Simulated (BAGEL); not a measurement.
**HF/3-21G (density fitting with qzvpp-jkfit) run of C2H6NP (SMILES NP1CC1)**

What is the vertical ionisation energy of C2H6NP at HF/3-21G (density fitting with qzvpp-jkfit)? 

Program for the calculation: BAGEL 1.2.2.

### 1 The structure to begin with

C2H6NP: 10 atoms, total charge 0, spin state singlet. SMILES: `NP1CC1`. The shape is that of a GFN2-xTB optimisation. This is one conformer, not always the lowest.

Bond lengths: N1–P2 1.731 Å, P2–C3 1.843 Å, P2–C4 1.843 Å, C3–C4 1.502 Å, N1–H5 1.016 Å, N1–H6 1.016 Å, C3–H7 1.081 Å, C3–H8 1.081 Å, C4–H9 1.081 Å, C4–H10 1.081 Å. Some angles: N1–P2–C3 97.2°, N1–P2–C4 97.2°, C3–P2–C4 48.1°, P2–C3–C4 66.0°, P2–C4–C3 66.0°, P2–N1–H5 110.7°, P2–N1–H6 110.7°, P2–C3–H7 117.2°, P2–C3–H8 115.9°, C4–C3–H7 117.5°.

### 2 The energy at HF/3-21G (density fitting with qzvpp-jkfit)

Input file calc.json:

```json
{ "bagel" : [

{
  "title" : "molecule",
  "basis" : "3-21g",
  "df_basis" : "qzvpp-jkfit",
  "angstrom" : true,
  "geometry" : [
    { "atom" : "N", "xyz" : [      -0.875110,       0.703080,      -1.211140 ] },
    { "atom" : "P", "xyz" : [      -0.970970,      -0.546450,      -0.016730 ] },
    { "atom" : "C", "xyz" : [       0.841090,      -0.828240,       0.170720 ] },
    { "atom" : "C", "xyz" : [       0.269910,       0.154540,       1.152500 ] },
    { "atom" : "H", "xyz" : [      -1.618820,       1.382570,      -1.080780 ] },
    { "atom" : "H", "xyz" : [      -0.982890,       0.317580,      -2.144600 ] },
    { "atom" : "H", "xyz" : [       1.154130,      -1.790170,       0.553000 ] },
    { "atom" : "H", "xyz" : [       1.464080,      -0.436450,      -0.620800 ] },
    { "atom" : "H", "xyz" : [       0.513980,       1.197900,       1.011080 ] },
    { "atom" : "H", "xyz" : [       0.204590,      -0.154350,       2.186740 ] }
  ]
},

{ "title" : "hf" },

{ "title" : "print", "file" : "orbitals.molden", "orbitals" : true }

]}
```

Run with:

```bash
$ BAGEL_NUM_THREADS=1 BAGEL calc.json > calc.out
```

Standard output:

```text
* using 1 threads per process

  ===============================================================
  ===============================================================

  *** Geometry ***

  { "atom" : "N", "xyz" : [     -1.653718,      1.328629,     -2.288723 ] },
  { "atom" : "P", "xyz" : [     -1.834867,     -1.032641,     -0.031615 ] },
  { "atom" : "C", "xyz" : [      1.589430,     -1.565147,      0.322614 ] },
  { "atom" : "C", "xyz" : [      0.510056,      0.292038,      2.177909 ] },
  { "atom" : "H", "xyz" : [     -3.059126,      2.612679,     -2.042378 ] },
  { "atom" : "H", "xyz" : [     -1.857393,      0.600139,     -4.052707 ] },
  { "atom" : "H", "xyz" : [      2.180990,     -3.382931,      1.045019 ] },
  { "atom" : "H", "xyz" : [      2.766710,     -0.824771,     -1.173142 ] },
  { "atom" : "H", "xyz" : [      0.971281,      2.263703,      1.910664 ] },
  { "atom" : "H", "xyz" : [      0.386619,     -0.291679,      4.132340 ] },

  Number of auxiliary basis functions:      463

  Since a DF basis is specified, we compute 2- and 3-index integrals:
    o Being stored without compression. Storage requirement is 0.010 GB

  Number of basis functions:       52
  Number of electrons      :       40

    * METHOD: MOLECULE                             0.14

  *** RHF ***

  === Nuclear Repulsion ===
   168.7142789945

      * DIIS with orbital gradients will be used.

  === RHF iteration (3-21g) ===
      0       -471.79040140          0.02138303           0.03
      1       -471.87098953          0.00955170           0.03
      2       -471.88992335          0.00171840           0.03
      3       -471.89086372          0.00024787           0.03
      4       -471.89090213          0.00011640           0.03
      5       -471.89091048          0.00002535           0.03
      6       -471.89091103          0.00000756           0.03
      7       -471.89091108          0.00000252           0.03
      8       -471.89091109          0.00000046           0.03
      9       -471.89091109          0.00000015           0.03
     10       -471.89091109          0.00000006           0.03
     11       -471.89091109          0.00000002           0.03
     12       -471.89091109          0.00000000           0.03
    * SCF iteration converged.

    * Permanent dipole moment:
           (    0.202563,    -0.118944,     0.247254) a.u.

    * METHOD: HF                                   0.45

    * METHOD: PRINT                                0.01

  ===============================================================
```

It took 0.84 s on 1 thread of Arm Neoverse V2, shared host.

### 3 The doublet cation, same level

Input file input.json:

```json
{ "bagel": [

{
  "title": "molecule",
  "basis": "3-21g",
  "df_basis": "qzvpp-jkfit",
  "angstrom": true,
  "geometry": [
    { "atom": "N", "xyz": [   -0.875110,    0.703080,   -1.211140 ] },
    { "atom": "P", "xyz": [   -0.970970,   -0.546450,   -0.016730 ] },
    { "atom": "C", "xyz": [    0.841090,   -0.828240,    0.170720 ] },
    { "atom": "C", "xyz": [    0.269910,    0.154540,    1.152500 ] },
    { "atom": "H", "xyz": [   -1.618820,    1.382570,   -1.080780 ] },
    { "atom": "H", "xyz": [   -0.982890,    0.317580,   -2.144600 ] },
    { "atom": "H", "xyz": [    1.154130,   -1.790170,    0.553000 ] },
    { "atom": "H", "xyz": [    1.464080,   -0.436450,   -0.620800 ] },
    { "atom": "H", "xyz": [    0.513980,    1.197900,    1.011080 ] },
    { "atom": "H", "xyz": [    0.204590,   -0.154350,    2.186740 ] }
  ]
},
{
  "title": "uhf",
  "charge": 1,
  "nopen": 1
},
{
  "title": "print",
  "file": "orbitals.molden",
  "orbitals": true
}

]}
```

Run with:

```bash
$ BAGEL_NUM_THREADS=1 BAGEL input.json > input.out
```

Standard output:

```text
* using 1 threads per process

  ===============================================================
  ===============================================================

  *** Geometry ***

  { "atom" : "N", "xyz" : [     -1.653718,      1.328629,     -2.288723 ] },
  { "atom" : "P", "xyz" : [     -1.834867,     -1.032641,     -0.031615 ] },
  { "atom" : "C", "xyz" : [      1.589430,     -1.565147,      0.322614 ] },
  { "atom" : "C", "xyz" : [      0.510056,      0.292038,      2.177909 ] },
  { "atom" : "H", "xyz" : [     -3.059126,      2.612679,     -2.042378 ] },
  { "atom" : "H", "xyz" : [     -1.857393,      0.600139,     -4.052707 ] },
  { "atom" : "H", "xyz" : [      2.180990,     -3.382931,      1.045019 ] },
  { "atom" : "H", "xyz" : [      2.766710,     -0.824771,     -1.173142 ] },
  { "atom" : "H", "xyz" : [      0.971281,      2.263703,      1.910664 ] },
  { "atom" : "H", "xyz" : [      0.386619,     -0.291679,      4.132340 ] },

  Number of auxiliary basis functions:      463

  Since a DF basis is specified, we compute 2- and 3-index integrals:
    o Being stored without compression. Storage requirement is 0.010 GB

  Number of basis functions:       52
  Number of electrons      :       40

    * METHOD: MOLECULE                             0.14

  *** Open-shell HF ***

  === Nuclear Repulsion ===
   168.7142789945

      * DIIS with orbital gradients will be used.

  === UHF iteration (3-21g) ===
      0       -471.49787335          0.03471947           0.06
      1       -471.57752510          0.01892414           0.06
      2       -471.59292114          0.01220032           0.06
      3       -471.60185670          0.00169266           0.06
      4       -471.60333461          0.00118126           0.06
      5       -471.60427927          0.00113477           0.06
      6       -471.60549344          0.00092648           0.06
      7       -471.60697131          0.00063260           0.05
      8       -471.60750491          0.00041009           0.06
      9       -471.60774353          0.00028835           0.05
     10       -471.60786445          0.00017555           0.05
     11       -471.60785825          0.00015437           0.07
     12       -471.60787700          0.00003410           0.06
     13       -471.60787840          0.00001639           0.05
     14       -471.60787881          0.00000672           0.05
     15       -471.60787893          0.00000364           0.06
     16       -471.60787900          0.00000217           0.05
     17       -471.60787905          0.00000106           0.06
     18       -471.60787906          0.00000067           0.05
     19       -471.60787907          0.00000042           0.05
     20       -471.60787907          0.00000015           0.05
     21       -471.60787907          0.00000007           0.05
     22       -471.60787907          0.00000005           0.06
     23       -471.60787907          0.00000003           0.05
     24       -471.60787907          0.00000002           0.06
     25       -471.60787907          0.00000001           0.05
     26       -471.60787907          0.00000001           0.05
    * SCF iteration converged.

    * S^2 (UHF) is 0.7862

    * Permanent dipole moment:
           (    0.524249,    -0.573108,     0.885897) a.u.

    * METHOD: UHF                                  1.59

    * METHOD: PRINT                                0.01

  ===============================================================
```

Wall time 2 s (1 thread of Arm Neoverse V2, shared host).

### 4 Results

At HF/3-21G (density fitting with qzvpp-jkfit):

| quantity | value |
| --- | --- |
| singlet C2H6NP: total energy | -471.89091 Eh |
| singlet C2H6NP: dipole moment | 0.87 D |
| singlet C2H6NP: HOMO energy | -8.93 eV |
| singlet C2H6NP: LUMO energy | 4.96 eV |
| singlet C2H6NP: HOMO–LUMO gap | 13.89 eV |
| doublet cation: total energy | -471.60788 Eh |
| doublet cation: ⟨S²⟩ | 0.786 |
| vertical ionisation energy (to the doublet cation) | 7.702 eV |

**Reading.** Removing an electron at fixed nuclei costs 7.70 eV (743 kJ/mol). The negative HOMO energy of the first species, 8.93 eV, lies 1.23 eV above that difference.
